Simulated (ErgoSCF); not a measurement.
# AlH3O (SMILES [OH][AlH2]): UHF/6-31+G(d) (spherical functions)

What is the vertical ionisation energy of AlH3O at UHF/6-31+G* (spherical functions)? 

Program for the calculation: ErgoSCF 3.8.

7 further runs of the same task are left out: 1 that didn't finish, 6 set aside as unsound or not needed.

### 1 Starting point

The species is AlH3O (5 atoms), meant as a singlet with charge 0. As SMILES, `[OH][AlH2]`. Geometry: a GFN2-xTB relaxation, a rough one for these elements and not checked as a minimum.

Bond lengths: O1–Al2 1.635 Å, O1–H3 0.948 Å, Al2–H4 1.531 Å, Al2–H5 1.531 Å. Angles: O1–Al2–H4 120.1°, O1–Al2–H5 119.9°, Al2–O1–H3 180.0°, H4–Al2–H5 120.0°.

### 2 A single-point energy at UHF/6-31+G(d) (spherical functions)

ergo.in

```
# AlH3O, HF
set_nthreads("env")
scf.max_number_of_iterations = 100
scf.force_unrestricted = 1
scf.output_mulliken_pop = 1
tmpdir = "."
basis = "6-31+G*"
charge = 0
scf.use_diagonalization = 1
scf.starting_guess_disturbance = 0.05
molecule_inline
O    0.88221864  -1.58837150   1.00181941
Al  -0.43323861   0.77669633  -0.49062959
H    1.64610263  -2.95923552   1.86689823
H   -2.16592850   0.27975506  -2.75393568
H    0.07086473   3.49115563   0.37584763
EOF
run "HF"
```

The basis set 6-31+G* is read from a file made from the Basis Set Exchange's data (not shown).

Launch:

```bash
$ ergo ergo.in
```

What it wrote:

```text
[...]
INSC SCF_general constructor, number of basis functions: 46
[...]
INSC Energy   1 =       -140.41911857192
[...]
INDE E_LUMO =          0.04480985675
[...]
INSC Energy  19 =       -318.54056201954  ( diff     -0.000000000002899 )
[...]
RESC CONVERGED after  19 iterations.
RESC FINAL ENERGY:       -318.54056201954
RESC FINAL <S2> =          0.00000000000
[...]
INSC SCF: dipole_moment_x [atomic units] =       0.19602158
INSC SCF: dipole_moment_y [atomic units] =      -0.35536631
INSC SCF: dipole_moment_z [atomic units] =       0.22287408
[...]
```

Run time: 22 s. Hardware: 1 thread of Intel Xeon at 2.50GHz (Skylake/Cascade Lake), shared host; peak memory 0.27 GiB.

### 3 The doublet cation

input.ego

```
set_nthreads(1)
molecule_inline
O  0.88221864 -1.58837150 1.00181941
Al -0.43323861 0.77669633 -0.49062959
H  1.64610263 -2.95923552 1.86689823
H  -2.16592850 0.27975506 -2.75393568
H  0.07086473 3.49115563 0.37584763
EOF
tmpdir = "."
basis = "6-31+G*"
spin_polarization = 1
scf.output_mulliken_pop = 1
scf.max_number_of_iterations = 100
scf.starting_guess_disturbance = 0.05
charge = 1
scf.use_diagonalization = 1
run "HF"
```

The basis set 6-31+G* is read from a file made from the Basis Set Exchange's data (not shown).

Launch:

```bash
$ ergo input.ego
```

What it wrote:

```text
[...]
INSC SCF_general constructor, number of basis functions: 46
[...]
INSC Energy   1 =       -136.22265935495
[...]
INDE E_LUMO =         -0.30416996182
[...]
INSC Energy  25 =       -318.16088301239  ( diff     -0.000000000016598 )
[...]
RESC CONVERGED after  25 iterations.
RESC FINAL ENERGY:       -318.16088301239
RESC FINAL <S2> =          0.77020197549
[...]
INSC SCF: dipole_moment_x [atomic units] =       0.61191195
INSC SCF: dipole_moment_y [atomic units] =      -1.10370800
INSC SCF: dipole_moment_z [atomic units] =       0.69524242
[...]
```

It took 29 s on 1 thread of Intel Xeon at 2.50GHz (Skylake/Cascade Lake), shared host; peak memory 0.27 GiB.

### 4 Results

At UHF/6-31+G* (spherical functions):

```
                                          quantity          value
                       singlet AlH3O: total energy  -318.54056 Eh
                      singlet AlH3O: dipole moment         1.18 D
                      doublet cation: total energy  -318.16088 Eh
                              doublet cation: ⟨S²⟩          0.770
vertical ionisation energy (to the doublet cation)      10.332 eV
```

In words: Removing an electron at fixed nuclei costs 10.33 eV (997 kJ/mol). Mulliken charges (doublet cation) run from -0.26 on O1 to +0.67 on H3; in a basis this large or diffuse they mean little.
